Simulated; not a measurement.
Reaction (substitution at a C–O bond): `C/C(Cl)=C\O` + H–F → `C/C(Cl)=C/F` + H₂O

Computed with an electronic-structure code on PBE0-D4/def2-TZVP structures; ΔE is electronic, products minus reactants. CCSD(T)/CBS adds triple-zeta CCSD(T) − MP2 to the extrapolated MP2 energy (def2 sets, frozen cores). This one scheme is used for every species. Double bonds are as drawn, so ΔE can hold a change between cis and trans. DFT in def2-TZVPP. One conformer a species, not always the lowest.

```tsv
level	ΔE (kcal/mol)
PBE0-D4	3.0
B2PLYP	2.1
PBE	2.3
r2SCAN	1.8
PBE0	2.6
MP2/def2-TZVPP	3.9
SCS-MP2/def2-TZVPP	2.9
HF/def2-QZVPP	0.3
```

Question: What does CCSD(T)/CBS give? (Best estimate.)

Answer: the program gave: +3.0 kcal/mol. The listed levels differ from it by 0.0, -0.9, -0.7, -1.2, -0.4, 0.9, -0.1, -2.7 kcal/mol.

Largest T1 diagnostic among the species: 0.011.

In def2-TZVPP, CCSD(T) changes the Hartree–Fock value by +2.3 kcal/mol (the triples alone add +0.4 kcal/mol) and MP2 changes it by +3.5 kcal/mol.

CCSD(T)/CBS has its own doubt, a few kJ/mol and more with outer-core shells, so smaller differences from it don't rank the levels.

Wall times of runs on species here (2 to 10 atoms): PBE0-D4/def2-TZVPP single point (4 runs), 0.15 to 3.3 s each on 2 to 4 threads; MP2/def2-QZVPP single point, 19 s on 4 threads. They ran on AMD EPYC 7R13 or Intel Xeon Platinum 8259CL (where recorded). Some hosts were shared, so the times are rough. The program was a development build.
